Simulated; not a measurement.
The input, for the program:

```yaml
crystal:
  periodic: [false, false, false]
  atoms:
    - {symbol: Be, position_ang: [0.000000, 0.000000, 0.036617]}
    - {symbol: H, position_ang: [0.000000, 0.390364, -1.599507]}
    - {symbol: H, position_ang: [0.000000, 0.000000, 2.871617]}
    - {symbol: H, position_ang: [0.000000, -0.390364, -1.599507]}
basis:
  gaussian: {orbitals: cc-pVTZ}
total_charge: 1
correlation: {method: fci, electrons: outside_noble_gas}
```

```sh
$ dft run in.yaml --threads 1 --pin off --events-out ev --progress --plain --max-ram 2393MiB
```

The program prints:

```
839 factors; integrals over basis functions are off by at most 2.2e-7 eV
mean field evaluation 1: about -430.5671 eV, gradient 8.3e0 eV
mean field evaluation 2: about -430.5638 eV, gradient 8.3e0 eV
mean field evaluation 4: about -431.2932 eV, gradient 8.1e-1 eV
mean field evaluation 8: about -431.3008 eV, gradient 7.6e-4 eV
mean field -431.30078540 eV, -15.8500115173 hartree, gradient 7.4e-6 eV, S^2 0.000000; 0 other end points of the search recorded, 0 dependent functions left out; unrestricted orbitals would lower it
mean field evaluation 16: about -431.8569 eV, gradient 5.0e0 eV
unrestricted determinant -433.23380961 eV, -15.9210488467 hartree, S^2 0.9231
1 core orbitals not correlated: weight in the atoms' cores, before any rotation towards them, 1.000 or more for the frozen orbitals, at most 0.000 for the correlated occupied ones
reference -431.30078540 eV, -15.8500115173 hartree; 2, 2 occupied and 69, 69 virtual orbitals, 839 factors
state -434.75631508 eV, -15.9769998909 hartree
Total energy: -434.75631508 eV, -15.9769998909 hartree
```

Ran on 1 thread of Arm Neoverse V2, shared host: 9.5 s wall, 0.32 GiB peak host memory.
